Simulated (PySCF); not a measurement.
System: HO2, quartet: collinear O-H-O surface. Scanned: O-H distance and H-O distance.

Calculation: CCSD on UHF/aug-cc-pVDZ, 2 core orbitals frozen in PySCF.

Energy in mEh above the lowest grid point; x is the O-H distance (Å), y the H-O distance (Å).

```csv
y \ x,0.82,0.89,0.97,1.05,1.13,1.23,1.34,1.46,1.60,1.79,2.04,2.38,2.81
2.81,33.4,9.3,0.9,4.7,15.4,33.5,55.6,79.5,106.2,131.5,149.3,156.9,158.9
2.38,32.7,8.4,0.0,3.8,14.4,32.5,54.6,81.7,106.1,130.8,147.9,155.0,156.9
2.04,33.4,9.0,0.4,3.9,14.3,32.2,54.2,81.8,105.2,127.9,142.3,—,149.3
1.79,37.6,12.6,3.3,6.2,16.1,33.4,54.9,80.6,101.2,118.8,127.9,—,131.5
1.60,46.4,20.3,9.7,11.5,20.3,36.4,58.0,75.9,90.9,101.2,105.2,106.1,106.2
1.46,54.0,31.4,—,19.1,26.4,40.9,54.0,66.8,75.9,80.6,81.8,—,79.5
1.34,64.6,36.9,24.2,29.7,34.8,37.2,46.8,54.0,58.0,54.9,54.2,54.6,55.6
1.23,78.8,48.5,32.6,28.0,29.1,33.1,37.2,40.9,36.4,33.4,32.2,32.5,33.5
1.13,97.2,63.3,43.1,34.0,30.5,29.1,28.0,26.4,20.3,16.1,14.3,14.4,15.4
1.05,117.7,79.9,55.2,41.7,34.0,28.0,23.1,19.1,11.5,6.2,3.9,3.8,4.7
0.97,146.2,103.6,73.6,55.2,43.1,32.6,24.2,19.0,9.7,3.3,0.4,0.0,0.9
0.89,188.3,139.6,103.6,79.9,63.3,48.5,36.9,31.4,20.3,12.6,9.0,8.4,9.3
0.82,243.6,188.3,146.2,117.7,97.2,78.8,64.6,54.0,46.4,37.6,33.4,32.7,33.4
```

Points that lie below all their neighbours on the grid (none is named beside a point without a result): x = 0.97, y = 2.38 (0.0 mEh); x = 2.38, y = 0.97 (0.0 mEh). The lowest path on the grid from the first to the second passes x = 1.23, y = 1.13 at 29.1 mEh.

Dashes: no converged value, or the column stops at the first point that the program doubted or that broke a chosen test of continuity, which isn't proof of a fault.
